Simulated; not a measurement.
Job for the program: R-B3LYP/def2-TZVPPD on PH3 (SMILES P) with ghost functions, monomers drawn apart or pushed together. Files ending in .json are basis or fitting sets from the Basis Set Exchange.

Input:
```yaml
crystal:
  periodic: [false, false, false]
  atoms:
    - {symbol: P, position_ang: [0.17100227, -0.17447176, 3.40517222]}
    - {symbol: H, position_ang: [-0.81504452, -0.79075092, 2.59254334]}
    - {symbol: H, position_ang: [-0.03453069, 1.10473393, 2.82737945]}
    - {symbol: H, position_ang: [1.22600205, -0.49845952, 2.51393775]}
basis:
  gaussian:
    orbitals: def2-TZVPPD.json
    ghost_atoms:
      - {symbol: N, position_ang: [-0.47407844, 0.52883597, -0.25862598]}
      - {symbol: N, position_ang: [0.54419226, 0.13944552, -0.29480866]}
hamiltonian:
  xc: {name: B3LYP}
scf: {lower_state_search: off}
```

Program output:

```
Functional definition: B3LYP
[...]
these checks for a lower state are left out or cut short: stability, starts, cluster_reference, orbital_swaps, neighbouring_geometries, increment
integrals: 0.07 GiB planned
866 factors; their error is unknown
mean field: 0.62 GiB planned
mean field evaluation 1: about -9337.7846 eV, gradient 1.3e1 eV
mean field evaluation 2: about -9338.0679 eV, gradient 1.0e1 eV
mean field evaluation 4: about -9338.3348 eV, gradient 3.6e-1 eV
mean field evaluation 8: about -9338.3445 eV, gradient 4.4e-3 eV
mean field -9338.34448855 eV, -343.1778301971 hartree, gradient 4.0e-6 eV, S^2 0.000000; 0 other end points of the search recorded, 0 dependent functions left out
reference -9338.34469845 eV, -343.1778379108 hartree; 9, 9 occupied and 164, 164 virtual orbitals, 866 factors
Total energy: -9338.34469845 eV, -343.1778379108 hartree
Checks for a lower state left out: stability, starts, cluster_reference, orbital_swaps, neighbouring_geometries, increment
```

The calculation finished and met its thresholds.

Cost: very roughly 1.2 core-seconds.
